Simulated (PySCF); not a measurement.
PySCF input for C2H3, SMILES [CH]=C (connectivity only; charge and spin as stated), charge +1, multiplicity 1, PBE/def2-TZVPD. Geometry: B3LYP-D3(BJ)/def2-TZVP. The spin state was assumed, not searched. The isomer is the one that the SMILES or the coordinates give; other isomers of the formula were not compared.

```python
import numpy as np
from pyscf import gto, scf, dft, lo
from pyscf.data import radii
from pyscf.prop.polarizability import rks as pol

mol = gto.M(
    atom='''
    C     0.00000000   -0.00000000    0.67205847
    C    -0.00000000    0.00000000   -0.57956815
    H    -0.00000000    0.00000000    1.75331984
    H     0.00000000   -0.93934383   -1.15413088
    H     0.00000000    0.93934382   -1.15413088
    ''',
    basis='def2-TZVPD',
    charge=1,
    spin=0,
    symmetry=True,
    max_memory=1600,
    verbose=4,
)
mf = dft.RKS(mol, xc='pbe').density_fit(auxbasis='def2-universal-jkfit')
mf.grids.level = 3
mf.conv_tol = 1e-10
mf.max_cycle = 100
mf.kernel()
mf.analyze()

dm = mf.make_rdm1()
dma, dmb = (dm[0], dm[1]) if dm.ndim == 3 else (dm / 2, dm / 2)
S, Zs, sl = mol.intor('int1e_ovlp'), mol.atom_charges(), mol.aoslice_by_atom()[:, 2:]
def atom_sum(d, blocks=sl):
    return np.array([d[p0:p1].sum() for p0, p1 in blocks])
pop = {'Mulliken': (atom_sum(np.diag(dma @ S)), atom_sum(np.diag(dmb @ S)))}
for name, c in (('lowdin', lo.orth_ao(mol, 'lowdin', pre_orth_ao=None)), ('meta_lowdin', lo.orth_ao(mol, 'meta_lowdin'))):
    c = S @ c
    pop[name] = (atom_sum(np.diag(c.T @ dma @ c)), atom_sum(np.diag(c.T @ dmb @ c)))
orbo = mf.mo_coeff[:, mf.mo_occ > 0]
c = S @ lo.vec_lowdin(lo.iao.iao(mol, orbo), S)
ref = lo.iao.reference_mol(mol).aoslice_by_atom()[:, 2:]
pop['IAO'] = (atom_sum(np.diag(c.T @ dma @ c), ref), atom_sum(np.diag(c.T @ dmb @ c), ref))
for name, (a, b) in pop.items():
    print(name, 'charges', (Zs - a - b).round(4), 'spin', (a - b).round(4))
PS, RS = (dma + dmb) @ S, (dma - dmb) @ S
mayer = np.array([[(PS[a:b, c:d] * PS[c:d, a:b].T + RS[a:b, c:d] * RS[c:d, a:b].T).sum() for c, d in sl] for a, b in sl])
c = S @ lo.orth_ao(mol, 'lowdin', pre_orth_ao=None)
wa, wb = c.T @ dma @ c, c.T @ dmb @ c
wiberg = np.array([[2 * (wa[a:b, e:f]**2 + wb[a:b, e:f]**2).sum() for e, f in sl] for a, b in sl])
for i in range(mol.natm):
    for j in range(i):
        if max(mayer[i, j], wiberg[i, j]) > 0.1:
            print(f'bond order {mol.atom_symbol(j)}{j + 1}-{mol.atom_symbol(i)}{i + 1}: Mayer {mayer[i, j]:.3f}, Wiberg (Lowdin) {wiberg[i, j]:.3f}')
# multipoles about the centre of nuclear charge
Zn = np.array([gto.charge(mol.atom_pure_symbol(i)) for i in range(mol.natm)])
O = Zn @ mol.atom_coords() / Zn.sum()
R = mol.atom_coords() - O
with mol.with_common_orig(O):
    r, rr = mol.intor('int1e_r'), mol.intor('int1e_rr').reshape(3, 3, mol.nao, mol.nao)
dip = (Zs @ R - np.einsum('xij,ij->x', r, dma + dmb)) * 2.541746473
q2 = np.einsum('a,ax,ay->xy', Zs, R, R) - np.einsum('xyij,ij->xy', rr, dma + dmb)
quad = (1.5 * q2 - 0.5 * np.trace(q2) * np.eye(3)) * 1.3450342
print('dipole / D', dip.round(4), 'traceless quadrupole (Buckingham) / D A', quad.round(4))
# charges fitted to the electrostatic potential on shells of 1.4 to 2.0 van der Waals radii
rv = radii.VDW[Zn]
leb = dft.LebedevGrid.MakeAngularGrid(50)[:, :3]
pts = np.vstack([p for s in (1.4, 1.6, 1.8, 2.0) for i in range(mol.natm) for p in [mol.atom_coord(i) + s * rv[i] * leb]
                 for p in [p[(np.linalg.norm(p[:, None] - mol.atom_coords(), axis=2) >= s * rv - 1e-6).all(1)]]])
A = 1 / np.linalg.norm(pts[:, None] - mol.atom_coords(), axis=2)
V = A @ Zs - np.hstack([np.einsum('gij,ij->g', mol.intor('int1e_grids', grids=p), dma + dmb) for p in np.array_split(pts, 40)])
n = mol.natm
esp = np.linalg.solve(np.block([[A.T @ A, np.ones((n, 1))], [np.ones((1, n)), np.zeros((1, 1))]]), np.r_[A.T @ V, mol.charge])[:n]
print('ESP charges', esp.round(4))
p = pol.Polarizability(mf)
p.max_cycle_cphf = 60
try:
    alpha = p.polarizability()
except RuntimeError as err:
    print('polarisability failed:', err)
```

Output:

```
PySCF version 2.14.0

[INPUT] verbose = 4
[INPUT] num. atoms = 5
[INPUT] num. electrons = 14
[INPUT] charge = 1
[INPUT] spin (= nelec alpha-beta = 2S) = 0
[INPUT] symmetry True subgroup None
[INPUT] Mole.unit = angstrom
[INPUT] Symbol           X                Y                Z      unit          X                Y                Z       unit  Magmom
[INPUT]  1 C      0.000000000000   0.000000000000   0.672058470000 AA    0.000000000000   0.000000000000   1.270006447994 Bohr   0.0
[INPUT]  2 C      0.000000000000   0.000000000000  -0.579568150000 AA    0.000000000000   0.000000000000  -1.095225074021 Bohr   0.0
[INPUT]  3 H      0.000000000000   0.000000000000   1.753319840000 AA    0.000000000000   0.000000000000   3.313294306366 Bohr   0.0
[INPUT]  4 H      0.000000000000  -0.939343830000  -1.154130880000 AA    0.000000000000  -1.775102575500  -2.180991275103 Bohr   0.0
[INPUT]  5 H      0.000000000000   0.939343820000  -1.154130880000 AA    0.000000000000   1.775102556603  -2.180991275103 Bohr   0.0

nuclear repulsion = 29.0050848534434
point group symmetry = C2v
symmetry origin: [ 0.00000000e+00 -1.25981741e-09  0.00000000e+00]
symmetry axis x: [1. 0. 0.]
symmetry axis y: [ 0.00000000e+00  1.00000000e+00 -1.32676962e-09]
symmetry axis z: [0.00000000e+00 1.32676962e-09 1.00000000e+00]
num. orbitals of irrep A1 = 46
num. orbitals of irrep A2 = 10
num. orbitals of irrep B1 = 20
num. orbitals of irrep B2 = 25
number of shells = 41
number of NR pGTOs = 137
number of NR cGTOs = 101
basis = def2-TZVPD
ecp = {}


[settings echo left out]
init E= -77.8810724518328
HOMO (B1) = -0.338054554021872  LUMO (B2) = -0.187376530386936  gap/eV = 4.10016
cycle= 1 E= -77.4720359508011  delta_E= 0.409  |g|= 0.347  |ddm|= 1.99
HOMO (B1) = -0.588021748699612  LUMO (B2) = -0.483683935716137  gap/eV = 2.83918
cycle= 2 E= -77.2741659376697  delta_E= 0.198  |g|= 0.922  |ddm|= 0.688
HOMO (B1) = -0.566378086282302  LUMO (B2) = -0.44766485937169  gap/eV = 3.23035
cycle= 3 E= -77.4987968717656  delta_E= -0.225  |g|= 0.0999  |ddm|= 0.513
HOMO (B1) = -0.580088606042119  LUMO (B2) = -0.457715975478069  gap/eV = 3.32993
cycle= 4 E= -77.501627025697  delta_E= -0.00283  |g|= 0.0317  |ddm|= 0.109
HOMO (B1) = -0.572983388319208  LUMO (B2) = -0.451694484079368  gap/eV = 3.30044
cycle= 5 E= -77.5019104889331  delta_E= -0.000283  |g|= 0.00571  |ddm|= 0.0411
HOMO (B1) = -0.573611436196719  LUMO (B2) = -0.452245364068113  gap/eV = 3.30254
cycle= 6 E= -77.5019204159653  delta_E= -9.93e-06  |g|= 0.000283  |ddm|= 0.0057
HOMO (B1) = -0.573594141030303  LUMO (B2) = -0.452240761527498  gap/eV = 3.30219
cycle= 7 E= -77.5019204361132  delta_E= -2.01e-08  |g|= 2.69e-05  |ddm|= 0.000468
HOMO (B1) = -0.573590618708785  LUMO (B2) = -0.452236088944279  gap/eV = 3.30222
cycle= 8 E= -77.5019204362951  delta_E= -1.82e-10  |g|= 8.8e-06  |ddm|= 7.15e-05
HOMO (B1) = -0.573589847194419  LUMO (B2) = -0.452235187278404  gap/eV = 3.30223
cycle= 9 E= -77.501920436325  delta_E= -2.99e-11  |g|= 5.4e-07  |ddm|= 1.04e-05
HOMO (B1) = -0.573589762123875  LUMO (B2) = -0.452235189147706  gap/eV = 3.30223
Extra cycle  E= -77.5019204363242  delta_E= 7.67e-13  |g|= 8.16e-07  |ddm|= 9.71e-07
converged SCF energy = -77.5019204363242
**** SCF Summaries ****
Total Energy =                         -77.501920436324198
Nuclear Repulsion Energy =              29.005084853443421
One-electron Energy =                 -156.118035878307040
Two-electron Energy =                   49.611030588539421
Two-electron Coulomb Energy =           61.067279160623400
DFT Exchange-Correlation Energy =      -11.456248572083982
HOMO-LUMO gap [eV] =                     3.302226130546794
Wave-function symmetry = A1
occupancy for each irrep:     A1   A2   B1   B2
                               5    0    1    1
**** MO energy ****
MO #1 (A1 #1), energy= -10.2808823108669 occ= 2
MO #2 (A1 #2), energy= -10.2015254700182 occ= 2
MO #3 (A1 #3), energy= -1.02598671995014 occ= 2
MO #4 (A1 #4), energy= -0.827898317889279 occ= 2
MO #5 (A1 #5), energy= -0.727923595374449 occ= 2
MO #6 (B2 #1), energy= -0.705881260776682 occ= 2
MO #7 (B1 #1), energy= -0.573589762123875 occ= 2
MO #8 (B2 #2), energy= -0.452235189147706 occ= 0
MO #9 (B1 #2), energy= -0.318068405027493 occ= 0
MO #10 (A1 #6), energy= -0.1970302024821 occ= 0
MO #11 (A1 #7), energy= -0.177772980001414 occ= 0
MO #12 (B2 #3), energy= -0.132583068931102 occ= 0
MO #13 (A1 #8), energy= -0.122791883193348 occ= 0
MO #14 (A1 #9), energy= -0.101656909104812 occ= 0
MO #15 (B1 #3), energy= -0.0758364243035389 occ= 0
MO #16 (A2 #1), energy= -0.0608968627263402 occ= 0
MO #17 (A1 #10), energy= -0.0410833519621043 occ= 0
MO #18 (B2 #4), energy= -0.0399285473712482 occ= 0
MO #19 (B1 #4), energy= -0.0116799509169739 occ= 0
MO #20 (B2 #5), energy= -0.00110896308340869 occ= 0
MO #21 (A1 #11), energy= 0.0226341905346992 occ= 0
MO #22 (A1 #12), energy= 0.0490414387168221 occ= 0
MO #23 (B1 #5), energy= 0.0630329032667035 occ= 0
MO #24 (A1 #13), energy= 0.0647308154354126 occ= 0
MO #25 (A2 #2), energy= 0.0662378192128223 occ= 0
MO #26 (A1 #14), energy= 0.0839893376189599 occ= 0
MO #27 (B2 #6), energy= 0.0886160814103216 occ= 0
MO #28 (A1 #15), energy= 0.125751599767828 occ= 0
MO #29 (B1 #6), energy= 0.161599072694776 occ= 0
MO #30 (B2 #7), energy= 0.170439858350572 occ= 0
MO #31 (A1 #16), energy= 0.17960262344495 occ= 0
MO #32 (B2 #8), energy= 0.201826371185846 occ= 0
MO #33 (A2 #3), energy= 0.202395302679259 occ= 0
MO #34 (B1 #7), energy= 0.219009268187454 occ= 0
MO #35 (A1 #17), energy= 0.227438497701673 occ= 0
MO #36 (B2 #9), energy= 0.264423648371439 occ= 0
MO #37 (A1 #18), energy= 0.301035825102012 occ= 0
MO #38 (B1 #8), energy= 0.330603730421277 occ= 0
MO #39 (A1 #19), energy= 0.342926698175727 occ= 0
MO #40 (A1 #20), energy= 0.374400280820318 occ= 0
MO #41 (B2 #10), energy= 0.399220416052074 occ= 0
MO #42 (B2 #11), energy= 0.430608797104773 occ= 0
MO #43 (A1 #21), energy= 0.443217908210931 occ= 0
MO #44 (A1 #22), energy= 0.463446844279412 occ= 0
MO #45 (A2 #4), energy= 0.463966967026793 occ= 0
MO #46 (A1 #23), energy= 0.522221462613704 occ= 0
MO #47 (B1 #9), energy= 0.552013641049621 occ= 0
MO #48 (A1 #24), energy= 0.558355274710621 occ= 0
MO #49 (A2 #5), energy= 0.654702638065885 occ= 0
MO #50 (B2 #12), energy= 0.735351506272476 occ= 0
MO #51 (B2 #13), energy= 0.748778724739856 occ= 0
MO #52 (A1 #25), energy= 0.798731819809763 occ= 0
MO #53 (B1 #10), energy= 0.818361243075083 occ= 0
MO #54 (A1 #26), energy= 0.896495385194534 occ= 0
MO #55 (B1 #11), energy= 1.10074846344239 occ= 0
MO #56 (A1 #27), energy= 1.18270839726371 occ= 0
MO #57 (B2 #14), energy= 1.28137508444316 occ= 0
MO #58 (A1 #28), energy= 1.40222131320779 occ= 0
MO #59 (B1 #12), energy= 1.41635935967542 occ= 0
MO #60 (B2 #15), energy= 1.45868841690093 occ= 0
MO #61 (A1 #29), energy= 1.4595465233943 occ= 0
MO #62 (B1 #13), energy= 1.54315486499854 occ= 0
MO #63 (B2 #16), energy= 1.54726224585053 occ= 0
MO #64 (A2 #6), energy= 1.5856600085409 occ= 0
MO #65 (A1 #30), energy= 1.60454288809229 occ= 0
MO #66 (A1 #31), energy= 1.65698737421085 occ= 0
MO #67 (B1 #14), energy= 1.79908795967599 occ= 0
MO #68 (A1 #32), energy= 1.9360756287896 occ= 0
MO #69 (B2 #17), energy= 1.98924278369761 occ= 0
MO #70 (A1 #33), energy= 2.04994101515245 occ= 0
MO #71 (B2 #18), energy= 2.18687432054156 occ= 0
MO #72 (B1 #15), energy= 2.23166831654396 occ= 0
MO #73 (B2 #19), energy= 2.26877182150142 occ= 0
MO #74 (A1 #34), energy= 2.31070168232919 occ= 0
MO #75 (B1 #16), energy= 2.34333235430468 occ= 0
MO #76 (A2 #7), energy= 2.36849208670802 occ= 0
MO #77 (B2 #20), energy= 2.38295190572264 occ= 0
MO #78 (A1 #35), energy= 2.40001181510004 occ= 0
MO #79 (B2 #21), energy= 2.58535621885284 occ= 0
MO #80 (A1 #36), energy= 2.619041068366 occ= 0
MO #81 (A1 #37), energy= 2.64287865738725 occ= 0
MO #82 (B1 #17), energy= 2.67272401240521 occ= 0
MO #83 (A2 #8), energy= 2.71353647210627 occ= 0
MO #84 (A2 #9), energy= 2.75983252496543 occ= 0
MO #85 (A1 #38), energy= 2.81291726309855 occ= 0
MO #86 (B1 #18), energy= 2.85588422256473 occ= 0
MO #87 (B2 #22), energy= 2.88830327599361 occ= 0
MO #88 (A1 #39), energy= 2.89167386819993 occ= 0
MO #89 (A2 #10), energy= 3.25003160136996 occ= 0
MO #90 (B1 #19), energy= 3.27915331283178 occ= 0
MO #91 (A1 #40), energy= 3.36287681250831 occ= 0
MO #92 (B2 #23), energy= 3.38729059459865 occ= 0
MO #93 (A1 #41), energy= 3.5503601633855 occ= 0
MO #94 (B2 #24), energy= 3.79799621555289 occ= 0
MO #95 (B1 #20), energy= 4.19057391077642 occ= 0
MO #96 (A1 #42), energy= 4.21702771243048 occ= 0
MO #97 (B2 #25), energy= 4.25822434160657 occ= 0
MO #98 (A1 #43), energy= 4.37093610559162 occ= 0
MO #99 (A1 #44), energy= 4.79388721148482 occ= 0
MO #100 (A1 #45), energy= 21.6704280246735 occ= 0
MO #101 (A1 #46), energy= 22.1563557258495 occ= 0
 ** Mulliken pop on meta-lowdin orthogonal AOs  **
 ** Mulliken pop  **
pop of  0 C 1s            1.99986
pop of  0 C 2s            1.09815
pop of  0 C 3s            0.00735
pop of  0 C 4s            0.00124
pop of  0 C 5s            0.00054
pop of  0 C 6s            0.00018
pop of  0 C 2px           1.08311
pop of  0 C 2py           0.27912
pop of  0 C 2pz           1.18883
pop of  0 C 3px           0.00177
pop of  0 C 3py           0.00528
pop of  0 C 3pz           0.00747
pop of  0 C 4px           0.00000
pop of  0 C 4py           0.00004
pop of  0 C 4pz           0.00184
pop of  0 C 3dxy          0.00000
pop of  0 C 3dyz          0.00005
pop of  0 C 3dz^2         0.00409
pop of  0 C 3dxz          0.00064
pop of  0 C 3dx2-y2       0.00007
pop of  0 C 4dxy          0.00000
pop of  0 C 4dyz          0.00058
pop of  0 C 4dz^2         0.00034
pop of  0 C 4dxz          0.00029
pop of  0 C 4dx2-y2       0.00002
pop of  0 C 5dxy          0.00000
pop of  0 C 5dyz          0.00035
pop of  0 C 5dz^2         0.00107
pop of  0 C 5dxz          0.00010
pop of  0 C 5dx2-y2       0.00001
pop of  0 C 4f-3          0.00000
pop of  0 C 4f-2          0.00000
pop of  0 C 4f-1          0.00006
pop of  0 C 4f+0          0.00395
pop of  0 C 4f+1          0.00061
pop of  0 C 4f+2          0.00003
pop of  0 C 4f+3          0.00001
pop of  1 C 1s            1.99984
pop of  1 C 2s            1.00951
pop of  1 C 3s            0.00580
pop of  1 C 4s            0.00182
pop of  1 C 5s            0.00047
pop of  1 C 6s            0.00016
pop of  1 C 2px           0.90953
pop of  1 C 2py           1.11834
pop of  1 C 2pz           1.08575
pop of  1 C 3px           0.00101
pop of  1 C 3py           0.00550
pop of  1 C 3pz           0.00771
pop of  1 C 4px           0.00002
pop of  1 C 4py           0.00114
pop of  1 C 4pz           0.00214
pop of  1 C 3dxy          0.00000
pop of  1 C 3dyz          0.00032
pop of  1 C 3dz^2         0.00404
pop of  1 C 3dxz          0.00091
pop of  1 C 3dx2-y2       0.00250
pop of  1 C 4dxy          0.00000
pop of  1 C 4dyz          0.00004
pop of  1 C 4dz^2         0.00034
pop of  1 C 4dxz          0.00033
pop of  1 C 4dx2-y2       0.00009
pop of  1 C 5dxy          0.00000
pop of  1 C 5dyz          0.00006
pop of  1 C 5dz^2         0.00064
pop of  1 C 5dxz          0.00015
pop of  1 C 5dx2-y2       0.00035
pop of  1 C 4f-3          0.00068
pop of  1 C 4f-2          0.00000
pop of  1 C 4f-1          0.00053
pop of  1 C 4f+0          0.00117
pop of  1 C 4f+1          0.00025
pop of  1 C 4f+2          0.00097
pop of  1 C 4f+3          0.00016
pop of  2 H 1s            0.71030
pop of  2 H 2s            0.01063
pop of  2 H 3s            0.00607
pop of  2 H 2px           0.00000
pop of  2 H 2py           0.00019
pop of  2 H 2pz           0.00142
pop of  2 H 3px           0.00045
pop of  2 H 3py           0.00077
pop of  2 H 3pz           0.00125
pop of  3 H 1s            0.69204
pop of  3 H 2s            0.00840
pop of  3 H 3s            0.00440
pop of  3 H 2px           0.00001
pop of  3 H 2py           0.00092
pop of  3 H 2pz           0.00137
pop of  3 H 3px           0.00031
pop of  3 H 3py           0.00089
pop of  3 H 3pz           0.00144
pop of  4 H 1s            0.69204
pop of  4 H 2s            0.00840
pop of  4 H 3s            0.00440
pop of  4 H 2px           0.00001
pop of  4 H 2py           0.00092
pop of  4 H 2pz           0.00137
pop of  4 H 3px           0.00031
pop of  4 H 3py           0.00089
pop of  4 H 3pz           0.00144
 [note: PySCF takes these on meta-Lowdin orbitals]
 ** Mulliken atomic charges  **
charge of    0C =      0.31295
charge of    1C =     -0.16230
charge of    2H =      0.26891
charge of    3H =      0.29022
charge of    4H =      0.29022

WARN: System has nonzero charge 1; the dipole moment is origin-dependent.
Location of origin: [0. 0. 0.]

Dipole moment(X, Y, Z, Debye):  0.00000, -0.00000,  0.44896
Mulliken charges [ 0.3155 -0.3256  0.3589  0.3256  0.3256] spin [0. 0. 0. 0. 0.]
lowdin charges [0.4105 0.1294 0.1288 0.1657 0.1657] spin [0. 0. 0. 0. 0.]
meta_lowdin charges [ 0.313  -0.1623  0.2689  0.2902  0.2902] spin [0. 0. 0. 0. 0.]
IAO charges [ 0.2801 -0.237   0.3061  0.3254  0.3254] spin [0. 0. 0. 0. 0.]
bond order C1-C2: Mayer 2.455, Wiberg (Lowdin) 2.489
bond order C1-H3: Mayer 0.811, Wiberg (Lowdin) 0.916
bond order C2-H3: Mayer 0.007, Wiberg (Lowdin) 0.233
bond order C1-H4: Mayer 0.163, Wiberg (Lowdin) 0.313
bond order C2-H4: Mayer 0.749, Wiberg (Lowdin) 0.783
bond order C1-H5: Mayer 0.163, Wiberg (Lowdin) 0.313
bond order C2-H5: Mayer 0.749, Wiberg (Lowdin) 0.783
bond order H4-H5: Mayer 0.013, Wiberg (Lowdin) 0.101
dipole / D [ 0.    -0.     0.449] traceless quadrupole (Buckingham) / D A [[-7.0399  0.      0.    ]
 [ 0.     -0.7258  0.    ]
 [ 0.      0.      7.7656]]
ESP charges [ 0.3728 -0.4952  0.2932  0.4146  0.4146]
Isotropic polarizability 18.4156712579
Polarizability anisotropy 11.3050916128
```

The calculation finished and met its thresholds.
